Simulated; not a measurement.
Job for the program: R-r2SCAN/def2-TZVPPD on HF (SMILES F) with ghost functions, monomers drawn apart or pushed together. Files ending in .json are basis or fitting sets from the Basis Set Exchange.

Input:
```yaml
crystal:
  periodic: [false, false, false]
  atoms:
    - {symbol: F, position_ang: [-0.17069192, -0.40232173, 3.65564657]}
    - {symbol: H, position_ang: [-0.02553045, -0.18051876, 2.76229346]}
basis:
  gaussian:
    orbitals: def2-TZVPPD.json
    ghost_atoms:
      - {symbol: F, position_ang: [-0.00194010, -0.04565024, 0.24123662]}
      - {symbol: H, position_ang: [-0.53058077, -0.70195368, -0.14684528]}
hamiltonian:
  xc: {name: r2SCAN}
scf: {lower_state_search: off}
```

The log:

```
WARN dft: RAYON_NUM_THREADS=2 ignored (pool sized by the plan → 2); use --threads N
Functional definition: r2SCAN
these checks for a lower state are left out or cut short: stability, starts, cluster_reference, orbital_swaps, neighbouring_geometries, increment
integrals: 0.02 GiB planned
500 factors; their error is unknown
mean field: 0.22 GiB planned
mean field evaluation 1: about -2731.8246 eV, gradient 3.4e1 eV
mean field evaluation 2: about -2728.5424 eV, gradient 6.0e1 eV
mean field evaluation 4: about -2733.3480 eV, gradient 3.7e-1 eV
mean field evaluation 8: about -2733.3467 eV, gradient 1.3e-3 eV
mean field -2733.34668340 eV, -100.4486378859 hartree, gradient 2.1e-6 eV, S^2 0.000000; 0 other end points of the search recorded, 0 dependent functions left out
reference -2733.34669649 eV, -100.4486383669 hartree; 5, 5 occupied and 109, 109 virtual orbitals, 500 factors
Total energy: -2733.34669649 eV, -100.4486383669 hartree
Checks for a lower state left out: stability, starts, cluster_reference, orbital_swaps, neighbouring_geometries, increment
```

The calculation finished and met its thresholds.

Cost: very roughly 0.5 core-seconds.
